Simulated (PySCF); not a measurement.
# C$_{3}$H$_{4}$F$_{2}$: full NMR table

```yaml
Formula: C3H4F2
SMILES: C/C(F)=C\F
InChI: InChI=1S/C3H4F2/c1-3(5)2-4/h2H,1H3/b3-2+
Point_group_of_the_computed_structure: Cs
Degrees_of_unsaturation: 1
Carbon_signals: 3
Proton_signals: 2
```

Mapped SMILES: `[CH3:1]/[C:2]([F:3])=[CH:4]\[F:5]`. Hydrogens are named by the atom that carries them.

Level of theory: couplings computed with B3LYP/pcJ-1, coordinates at the PBE0-D3(BJ)/def2-SVP level, shielding tensors at HF/pcSseg-2 (GIAO), in PySCF 2.14.0 with density-fitted response routines (non-relativistic, one computed conformer, one averaged value for each set of equivalent atoms, in vacuum).

Scale: 1H and 13C against TMS; CFCl3 for 19F (reference shieldings calculated alike).

| carbon | δC, type | δH (multiplicity, J in Hz) | HMBC from (abs. J ≥ 3 Hz) | span of the C tensor (ppm) |
| --- | --- | --- | --- | --- |
| C1 | 12.7, CH3 | 2.07 (ddd, 17.0, 7.2, 2.0) | H(C4) | 17 |
| C2 | 162.1, C | – | H(C4), H(C1) | 169 |
| C4 | 146.1, CH | 7.29 (ddq, 85.1, 2.8, 2.0) | H(C1) | 146 |

Other nuclei:
| atoms | nucleus | environment | δ (ppm) | σ (ppm) |
| --- | --- | --- | --- | --- |
| F3 | 19F | vinylic fluorine | -137.7 | 383.0 |
| F5 | 19F | vinylic fluorine | -166.8 | 412.1 |

Selected couplings (Hz, signed; the shortest-range and largest first, 30 at most; isotopes 13C, 19F, 1H): 1J(C4,F5) -318.0, 1J(C2,F3) -313.4, 1J(C4,H(C4)) 209.0, 1J(C1,H(C1)) 136.5, 1J(C2,C4) 123.0, 1J(C1,C2) 57.1, 2J(F5,H(C4)) 85.1, 2J(F3,C4) 63.0, 2J(C2,F5) 34.7, 2J(C1,F3) 23.5, 2J(C1,C4) 4.9, 3J(F3,F5) -165.3, 3J(F3,H(C1)) 17.0, 3J(F3,H(C4)) 2.8, 4J(F5,H(C1)) 7.2, 4J(H(C1),H(C4)) -2.0.

- Carbon types of the structure: 1 × C, 1 × CH, 1 × CH3, which accounts for all hydrogens.
- δC 162.1: fully substituted alkene carbon; the olefinic region.
- δC 146.1: alkene CH; as expected for a trigonal carbon in a double bond.
- δC 12.7: allylic methyl carbon; a saturated carbon with 1 carbon neighbour and no heteroatom attached.
- δH 7.29: hydrogen on an alkene CH; attached to an sp2 carbon and in the plane of the double bond.
- δH 2.07: hydrogen on an allylic methyl carbon; allylic position.

Common functionals overestimate the size of one-bond C–F couplings by tens of Hz; these are unscaled. Splittings below 1 Hz are ignored in the labels, and close J values are merged. Shifts are as computed, not scaled to solution data. Of 1211 compounds with measured shifts, 218 miss one by over three times the rms of a fit or turn the order of signals round; such compounds aren't used in these exercises. Unscaled 19F shifts against computed CFCl3 carry errors that often reach 10 to 50 ppm.

Wall-clock times with 9 atoms in the input: HF/pcSseg-2 NMR shielding, 11 s; B3LYP/pcJ-1 indirect spin-spin coupling, 24 s. They ran on one thread (processor not recorded). Each time covers all that its run computed.
